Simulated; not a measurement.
Geometry (Å), basis aug-cc-pVDZ:
```xyz
2

C      0.00000     0.00000    -0.16250
H      0.00000     0.00000     0.97501
```

Output of a run of the program:

```
Functional definition: HF
integrals: 0.01 GiB planned
325 factors; integrals over basis functions are off by at most 7.8e-4 eV
mean field: 0.05 GiB planned
mean field evaluation 1: about -1031.1440 eV, gradient 6.6e0 eV
mean field evaluation 2: about -1031.1440 eV, gradient 6.6e0 eV
mean field evaluation 4: about -1031.3462 eV, gradient 2.6e-1 eV
mean field evaluation 8: about -1031.3467 eV, gradient 1.6e-5 eV
mean field -1031.34670189 eV, -37.9012922225 hartree, gradient 4.0e-7 eV, S^2 0.000000; 0 other end points of the search recorded, 0 dependent functions left out; unrestricted orbitals would lower it
mean field evaluation 16: about -1031.5305 eV, gradient 2.2e0 eV
1 core orbitals not correlated
reference -1031.34670189 eV, -37.9012922225 hartree; 2, 2 occupied and 29, 29 virtual orbitals, 325 factors
densities: 0.06 GiB planned
second order -1.89674352 eV of doubles, -0.00000000 eV of singles
coupled cluster: 0.05 GiB planned
cycle   1  -2.39880433 eV  change   -5.0e-1 eV  update   6.2e-2
cycle   2  -2.72347751 eV  change   -3.2e-1 eV  update   3.2e-2
cycle   3  -2.74393244 eV  change   -2.0e-2 eV  update   9.8e-3
cycle   4  -2.74917867 eV  change   -5.2e-3 eV  update   3.3e-3
cycle   5  -2.74900907 eV  change    1.7e-4 eV  update   1.5e-3
cycle   6  -2.74893053 eV  change    7.9e-5 eV  update   5.3e-4
cycle   7  -2.74935433 eV  change   -4.2e-4 eV  update   8.7e-5
cycle   8  -2.74929271 eV  change    6.2e-5 eV  update   2.0e-5
cycle   9  -2.74926811 eV  change    2.5e-5 eV  update   5.0e-6
cycle  10  -2.74927641 eV  change   -8.3e-6 eV  update   1.0e-6
cycle  11  -2.74927607 eV  change    3.4e-7 eV  update   1.6e-7
perturbative correction -0.04078063 eV, -0.0014986606 hartree
the calculation of the forces begins
Total energy: -1034.13675860 eV, -38.0038249153 hartree
Atom 0 at    -0.000000    -0.000000    -0.162502 Å, force    -0.000000    -0.000000    -0.280829 eV/Å
Atom 1 at     0.000000     0.000000     0.975012 Å, force     0.000000     0.000000     0.280829 eV/Å
Dipole moment:    -0.000000     0.000000     0.265099 e Å
```

Q: Write an input that produces this run.

A: Several could match; the one computed here: 
Input:
```yaml
crystal:
  periodic: [false, false, false]
  atoms:
    - {symbol: C, position_ang: [-0.00000000, -0.00000000, -0.16250200]}
    - {symbol: H, position_ang: [0.00000000, 0.00000000, 0.97501202]}
basis:
  gaussian:
    orbitals: aug-cc-pVDZ
total_charge: 1
magnetization: {spin_polarized: false}
correlation: {method: ccsd_t, electrons: outside_noble_gas}
output: {forces: true}
```
